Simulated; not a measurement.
**One shape, several levels: O2 (oxygen)**

Aim: a comparison of 6 runs (UB3LYP/STO-3G, UBLYP/STO-3G, UHSE06/STO-3G, UPBE/STO-3G, UPBE0/STO-3G, UMP2/STO-3G) of O2 (oxygen). 

The calculation is run with an electronic-structure code.

35 further runs of the same task are left out: 14 that didn't finish, 21 set aside as unsound or not needed.

## Step 1: Starting point

O2: 2 atoms, total charge 0, spin state triplet. SMILES: `O=O`. The O2–O1 distance was set to 2.386 Å, away from the relaxed value.

## Step 2: The energy at UB3LYP/STO-3G (run 1)

File molecule.yaml:

```yaml
crystal:
  periodic: [false, false, false]
  atoms:
    - {symbol: O, position_ang: [1.528639, -0.494547, 0.787344]}
    - {symbol: O, position_ang: [-0.509550, 0.164850, -0.262450]}
basis:
  gaussian:
    orbitals: STO-3G
magnetization:
  spin_polarized: true
  initial_magnetization: 2
hamiltonian:
  xc: {name: B3LYP}
accuracy: high
```

Command:

```console
$ dft run molecule.yaml --threads 1 --pin off --max-ram 3480MiB --events-out events.jsonl --progress --plain --runs-dir runs
```

The program printed:

```text
Warning: RAYON_NUM_THREADS=1 ignored (pool sized by the plan → 1); use --threads N
Functional definition: B3LYP
  name "B3LYP"
  parameter a0 = 0.2
  parameter ax = 0.72
  parameter ac = 0.81
  exchange = (1 - a0 - ax)*slater_x + ax*b88_x + a0*exact_x
  correlation = (1 - ac)*vwn_rpa_c + ac*lyp_c
143 factors; integrals over basis functions are off by at most 1.8e-8 eV
mean field evaluation 1: about -4025.5419 eV, gradient 2.3e-1 eV
mean field evaluation 2: about -4025.5422 eV, gradient 4.7e-2 eV
mean field evaluation 4: about -4025.5304 eV, gradient 5.0e-3 eV
mean field evaluation 8: about -4025.5304 eV, gradient 7.6e-6 eV
mean field evaluation 16: about -4025.7869 eV, gradient 1.6e0 eV
mean field evaluation 32: about -4028.5097 eV, gradient 2.3e-8 eV
mean field evaluation 64: about -4028.5097 eV, gradient 6.0e-4 eV
mean field evaluation 96: about -4028.5097 eV, gradient 1.1e-4 eV
mean field evaluation 128: about -4028.3945 eV, gradient 2.9e-1 eV
mean field evaluation 160: about -4027.2406 eV, gradient 2.3e0 eV
mean field evaluation 192: about -4028.5074 eV, gradient 9.9e-2 eV
mean field evaluation 224: about -4028.3963 eV, gradient 2.8e-2 eV
mean field -4028.50973808 eV, -148.0450022524 hartree, gradient 5.2e-8 eV, S^2 2.918403; 21 other end points of the search recorded, 0 dependent functions left out
reference -4028.50975295 eV, -148.0450027991 hartree; 9, 7 occupied and 1, 3 virtual orbitals, 143 factors
Total energy: -4028.50975295 eV, -148.0450027991 hartree
```

Wall time 7.8 s (1 thread of Arm Neoverse V1, shared host).

## Step 3: A single-point energy at UBLYP/STO-3G (run 2)

File run.yaml:

```yaml
crystal:
  periodic: [false, false, false]
  atoms:
    - {symbol: O, position_ang: [1.528639, -0.494547, 0.787344]}
    - {symbol: O, position_ang: [-0.509550, 0.164850, -0.262450]}
basis:
  gaussian:
    orbitals: STO-3G
magnetization:
  spin_polarized: true
  initial_magnetization: 2
hamiltonian:
  xc: {name: BLYP}
accuracy: high
```

Command:

```console
$ dft run run.yaml --threads 1 --pin off --max-ram 3480MiB --events-out events.jsonl --progress --plain --runs-dir runs
```

The program printed, cut to the lines that bear on the results:

```text
Warning: RAYON_NUM_THREADS=1 ignored (pool sized by the plan → 1); use --threads N
Functional definition: BLYP
  name "BLYP"
[...]
143 factors; integrals over basis functions are off by at most 1.8e-8 eV
[...]
mean field -4027.45285084 eV, -148.0061623626 hartree, gradient 1.1e-8 eV, S^2 2.994717; 42 other end points of the search recorded, 0 dependent functions left out
reference -4027.45287144 eV, -148.0061631197 hartree; 9, 7 occupied and 1, 3 virtual orbitals, 143 factors
Total energy: -4027.45287144 eV, -148.0061631197 hartree
```

Wall time 15 s (1 thread of Arm Neoverse V1, shared host).

Runs 3 to 4 aren't shown in full; the table further down has their settings and results.

## Step 4: The energy at UPBE0/STO-3G (run 5)

File job.yaml:

```yaml
basis:
  gaussian:
    orbitals: STO-3G
crystal:
  periodic: [false, false, false]
  atoms:
    - {symbol: O, position_ang: [1.528639, -0.494547, 0.787344]}
    - {symbol: O, position_ang: [-0.509550, 0.164850, -0.262450]}
hamiltonian:
  xc: pbe0
accuracy: high
magnetization:
  spin_polarized: true
  initial_magnetization: 2
total_charge: 0
```

Command:

```console
$ dft run job.yaml --threads 1 --pin off --max-ram 3480MiB --events-out events.jsonl --progress --plain --runs-dir runs
```

The program printed, cut to the lines that bear on the results:

```text
Warning: RAYON_NUM_THREADS=1 ignored (pool sized by the plan → 1); use --threads N
Functional definition: PBE0
  name "PBE0"
[...]
143 factors; integrals over basis functions are off by at most 1.8e-8 eV
[...]
mean field -4025.23448025 eV, -147.9246387474 hartree, gradient 7.0e-8 eV, S^2 2.937176; 21 other end points of the search recorded, 0 dependent functions left out
reference -4025.23448078 eV, -147.9246387666 hartree; 9, 7 occupied and 1, 3 virtual orbitals, 143 factors
Total energy: -4025.23448078 eV, -147.9246387666 hartree
```

Wall time 8.4 s (1 thread of Arm Neoverse V1, shared host).

## Step 5: The energy at UMP2/STO-3G (run 6)

File job.yaml:

```yaml
crystal:
  periodic: [false, false, false]
  atoms:
    - {symbol: O, position_ang: [1.528639, -0.494547, 0.787344]}
    - {symbol: O, position_ang: [-0.509550, 0.164850, -0.262450]}
basis:
  gaussian:
    orbitals: STO-3G
magnetization:
  spin_polarized: true
  initial_magnetization: 2
correlation:
  method: mp2
  frozen_orbitals: {O: 1}
accuracy: high
```

Command:

```console
$ dft run job.yaml --threads 1 --pin off --max-ram 3480MiB --events-out events.jsonl --progress --plain --runs-dir runs
```

The program printed, cut to the lines that bear on the results:

```text
Warning: RAYON_NUM_THREADS=1 ignored (pool sized by the plan → 1); use --threads N
Functional definition: HF
  name "HF"
[...]
143 factors; integrals over basis functions are off by at most 1.8e-8 eV
[...]
mean field -4015.36213723 eV, -147.5618368331 hartree, gradient 9.4e-9 eV, S^2 2.985994; 31 other end points of the search recorded, 0 dependent functions left out
2 core orbitals not correlated: weight in the atoms' cores, before any rotation towards them, 1.000 or more for the frozen orbitals, at most 0.000 for the correlated occupied ones
reference -4015.36213723 eV, -147.5618368331 hartree; 7, 5 occupied and 1, 3 virtual orbitals, 143 factors
second order -0.04035826 eV of doubles, -0.00000000 eV of singles
Total energy: -4015.40249549 eV, -147.5633199716 hartree
```

It took 0.36 s on 1 thread of Arm Neoverse V1, shared host.

## Step 6: All runs side by side

```tsv
run	level	frozen core orbitals	energy (Eh)	⟨S²⟩	wall time
1	UB3LYP/STO-3G	–	-148.045003	2.918	7.8 s
2	UBLYP/STO-3G	–	-148.006163	2.995	15 s
3	UHSE06/STO-3G	–	-147.918560	2.936	13 s
4	UPBE/STO-3G	–	-147.888008	2.995	13 s
5	UPBE0/STO-3G	–	-147.924639	2.937	8.4 s
6	UMP2/STO-3G	2	-147.563320	2.986	0.36 s
```

## Step 7: Summary of results

| quantity | value |
| --- | --- |
| run 6: total energy | -147.56332 Eh |
| run 6: correlation energy (2 core orbitals frozen) | -1.5 mEh |
| run 6: ⟨S²⟩ of the reference determinant | 2.986 |

**Reading.** Totals of different functionals can't be ranked against each other. In runs 1, 2, 3, 4, 5, 6 the basis is minimal, so the values are rough. Spin contamination of the reference: run 4 ⟨S²⟩ = 3.00, run 2 ⟨S²⟩ = 2.99, run 6 ⟨S²⟩ = 2.99, run 5 ⟨S²⟩ = 2.94, run 3 ⟨S²⟩ = 2.94, run 1 ⟨S²⟩ = 2.92. Where it is this large, the reference is a mixture of spin states, and values that rest on it are in doubt. All runs together took 57 s, the longest 15 s.
